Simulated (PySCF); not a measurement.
# BCCD(T)/STO-6G run of BH3Cl− (SMILES [H][B-]([H])([H])Cl)

Aim: the energy change on altering one bond length of BH3Cl− at BCCD(T)/STO-6G, from 2 runs. 

The calculation is run with PySCF 2.14.0.

10 further runs of the same task are left out: 1 that didn't finish, 9 set aside as unsound or not needed.

## (1) The molecule

The species is BH3Cl− (5 atoms), meant as a singlet with charge -1. SMILES: `[H][B-]([H])([H])Cl`. Geometry: relaxed at GFN2-xTB.

Bond lengths: B1–Cl2 1.875 Å, B1–H3 1.207 Å, B1–H4 1.208 Å, B1–H5 1.207 Å. Angles: Cl2–B1–H3 106.7°, Cl2–B1–H4 106.7°, Cl2–B1–H5 106.7°, H3–B1–H4 112.1°, H3–B1–H5 112.2°, H4–B1–H5 112.1°.

## (2) The energy at BCCD(T)/STO-6G

The input, run.py:

```python
# [BClH3]-
from pyscf import gto, scf, cc
from pyscf.cc.bccd import bccd_kernel_

mol = gto.M(
    atom=[
    ('B', (-0.001280, 0.001630, -0.167010)),
    ('Cl', (0.013600, -0.021140, 1.707330)),
    ('H', (1.152300, 0.011380, -0.522240)),
    ('H', (-0.586640, 1.005700, -0.497000)),
    ('H', (-0.577980, -0.997580, -0.521080)),
],
    max_memory=1860,
    spin=0,
    charge=-1,
    basis='sto-6g',
    verbose=3,
)

hf = scf.RHF(mol)
hf.conv_tol = 1e-10
hf.kernel()
if not hf.converged:
    hf = hf.newton().run(hf.mo_coeff, hf.mo_occ)

mycc = cc.CCSD(hf, frozen=6).run()
mycc = bccd_kernel_(mycc, diis=True)
e_t = mycc.ccsd_t()
e_tot = mycc.e_tot + e_t
print(f'total energy: {e_tot:.8f} hartree')
```

Launch:

```sh
$ OMP_NUM_THREADS=1 python run.py
```

The log of the run:

```text
converged SCF energy = -484.324334939008
E(CCSD) = -484.3876455683148  E_corr = -0.06331062930709486
BCCD loop starts.

******** <class 'pyscf.cc.ccsd.CCSD'> ********
CC2 = 0
CCSD nocc = 7, nmo = 11
frozen orbitals 6
max_cycle = 50
direct = 0
conv_tol = 1e-07
conv_tol_normt = 1e-05
diis_space = 6
diis_start_cycle = 0
diis_start_energy_diff = 1e+09
Init E_corr(CCSD) = -0.0631441586540225
cycle = 1  E_corr(CCSD) = -0.0643069641874525  dE = -0.00116280553  norm(t1,t2) = 0.0178732
cycle = 2  E_corr(CCSD) = -0.0640653194984305  dE = 0.000241644689  norm(t1,t2) = 0.00294687
cycle = 3  E_corr(CCSD) = -0.0639649777770114  dE = 0.000100341721  norm(t1,t2) = 0.0010301
cycle = 4  E_corr(CCSD) = -0.0639432864675672  dE = 2.16913094e-05  norm(t1,t2) = 0.000190855
cycle = 5  E_corr(CCSD) = -0.0639411982247105  dE = 2.08824286e-06  norm(t1,t2) = 4.29881e-05
cycle = 6  E_corr(CCSD) = -0.0639412205277794  dE = -2.23030689e-08  norm(t1,t2) = 8.06913e-06
CCSD converged
E(CCSD) = -484.3875418529018  E_corr = -0.06394122052777942
BCC iter:    0  E:    -484.387541852902  dE:    1.037e-04  |t1|:    2.424e-03

******** <class 'pyscf.cc.ccsd.CCSD'> ********
CC2 = 0
CCSD nocc = 7, nmo = 11
frozen orbitals 6
max_cycle = 50
direct = 0
conv_tol = 1e-07
conv_tol_normt = 1e-05
diis_space = 6
diis_start_cycle = 0
diis_start_energy_diff = 1e+09
Init E_corr(CCSD) = -0.0638628006094267
cycle = 1  E_corr(CCSD) = -0.0637479339209834  dE = 0.000114866688  norm(t1,t2) = 0.00214192
cycle = 2  E_corr(CCSD) = -0.0637764719599618  dE = -2.8538039e-05  norm(t1,t2) = 0.000310519
cycle = 3  E_corr(CCSD) = -0.0637884499011408  dE = -1.19779412e-05  norm(t1,t2) = 8.31252e-05
cycle = 4  E_corr(CCSD) = -0.0637914660692417  dE = -3.0161681e-06  norm(t1,t2) = 1.73471e-05
cycle = 5  E_corr(CCSD) = -0.0637919076333042  dE = -4.41564063e-07  norm(t1,t2) = 4.28563e-06
cycle = 6  E_corr(CCSD) = -0.0637918796257461  dE = 2.80075581e-08  norm(t1,t2) = 7.3118e-07
CCSD converged
E(CCSD) = -484.3875551515549  E_corr = -0.0637918796257461
BCC iter:    1  E:    -484.387555151555  dE:   -1.330e-05  |t1|:    7.189e-05

******** <class 'pyscf.cc.ccsd.CCSD'> ********
CC2 = 0
CCSD nocc = 7, nmo = 11
frozen orbitals 6
max_cycle = 50
direct = 0
conv_tol = 1e-07
conv_tol_normt = 1e-05
diis_space = 6
diis_start_cycle = 0
diis_start_energy_diff = 1e+09
Init E_corr(CCSD) = -0.0637931826583196
cycle = 1  E_corr(CCSD) = -0.063795584762451  dE = -2.40210413e-06  norm(t1,t2) = 6.12485e-05
cycle = 2  E_corr(CCSD) = -0.0637950552639376  dE = 5.29498513e-07  norm(t1,t2) = 1.01208e-05
cycle = 3  E_corr(CCSD) = -0.0637947759368778  dE = 2.7932706e-07  norm(t1,t2) = 2.34593e-06
cycle = 4  E_corr(CCSD) = -0.0637947081174349  dE = 6.78194429e-08  norm(t1,t2) = 3.61757e-07
CCSD converged
E(CCSD) = -484.3875548368929  E_corr = -0.06379470811743486
BCC iter:    2  E:    -484.387554836893  dE:    3.147e-07  |t1|:    1.347e-06
CCSD(T) correction = -0.000443847264625397
total energy: -484.38799868 hartree
```

Run time: 1.1 s. Hardware: 1 thread of Arm Neoverse V1, shared host; peak memory 0.1 GiB.

## (3) The distorted shape at the same level

The input, job.py:

```python
from pyscf import gto, scf, cc
from pyscf.cc.bccd import bccd_kernel_

molecule = gto.Mole()
molecule.atom = [
    ('B', (0.701155, -1.203259, 0.228980)),
    ('Cl', (0.716035, -1.226029, 2.103320)),
    ('H', (1.854735, -1.193509, -0.126250)),
    ('H', (-0.586640, 1.005700, -0.497000)),
    ('H', (0.124455, -2.202469, -0.125090)),
]
molecule.max_memory = 1860
molecule.verbose = 4
molecule.charge = -1
molecule.spin = 0
molecule.basis = 'sto-6g'
molecule.build()

myscf = scf.RHF(molecule)
myscf.conv_tol = 1e-10
myscf.kernel()
if not myscf.converged:
    myscf = myscf.newton().run(myscf.mo_coeff, myscf.mo_occ)

mycc = cc.CCSD(myscf, frozen=6).run()
mycc = bccd_kernel_(mycc, diis=True)
e_t = mycc.ccsd_t()
etot = mycc.e_tot + e_t
print('Final energy', etot)
```

Launch:

```sh
$ OMP_NUM_THREADS=1 python job.py
```

The log of the run:

```text
PySCF version 2.14.0

[... 57 lines left out ...]
converged SCF energy = -484.05028104353
[... 12 lines left out ...]
Init t2, MP2 energy = -484.139460420627  E_corr(MP2) -0.08917937709721
[... 13 lines left out ...]
CCSD converged
[... 28 lines left out ...]
CCSD converged
[... 27 lines left out ...]
CCSD converged
[... 24 lines left out ...]
CCSD converged
[... 3 lines left out ...]
******** <class 'pyscf.cc.ccsd.CCSD'> ********
CC2 = 0
CCSD nocc = 7, nmo = 11
frozen orbitals 6
max_cycle = 50
direct = 0
conv_tol = 1e-07
conv_tol_normt = 1e-05
diis_space = 6
diis_start_cycle = 0
diis_start_energy_diff = 1e+09
Init E_corr(CCSD) = -0.169486548361406
cycle = 1  E_corr(CCSD) = -0.169442690907563  dE = 4.38574538e-05  norm(t1,t2) = 0.000182263
cycle = 2  E_corr(CCSD) = -0.169476576888772  dE = -3.38859812e-05  norm(t1,t2) = 0.000115433
cycle = 3  E_corr(CCSD) = -0.169464167768357  dE = 1.24091204e-05  norm(t1,t2) = 7.55602e-05
cycle = 4  E_corr(CCSD) = -0.169465478043709  dE = -1.31027535e-06  norm(t1,t2) = 5.79671e-06
cycle = 5  E_corr(CCSD) = -0.169465865273273  dE = -3.87229563e-07  norm(t1,t2) = 1.66873e-06
cycle = 6  E_corr(CCSD) = -0.169465913533964  dE = -4.82606909e-08  norm(t1,t2) = 4.23539e-07
CCSD converged
E(CCSD) = -484.1916038153859  E_corr = -0.1694659135339637
BCC iter:    3  E:    -484.191603815386  dE:   -1.687e-06  |t1|:    6.155e-06
CCSD(T) correction = -0.00312576112594857
Final energy -484.19472957651186
```

Wall time 1.4 s (1 thread of Arm Neoverse V1, shared host); peak memory 0.1 GiB.

## (4) Outcome

At BCCD(T)/STO-6G, 6 core orbitals frozen:

| quantity | value |
| --- | --- |
| first shape: total energy | -484.38800 Eh |
| first shape: correlation energy (6 core orbitals frozen) | -63.7 mEh |
| first shape: (T) correction | -0.44 mEh |
| distorted shape: total energy | -484.19473 Eh |
| distorted shape: correlation energy (6 core orbitals frozen) | -144.4 mEh |
| distorted shape: (T) correction | -3.13 mEh |
| energy change with the B1–H4 bond stretched from 1.208 to 2.658 Å | 5.259 eV |

In words: With the B1–H4 bond stretched from 1.208 to 2.658 Å the energy rises by 5.26 eV (121 kcal/mol). The first shape isn't relaxed at this level, so the change isn't measured from a minimum. The minimal basis adds a large error of its own. The triples (first shape) make up 0.7 % of the correlation energy. The triples (distorted shape) make up 2.2 % of the correlation energy.
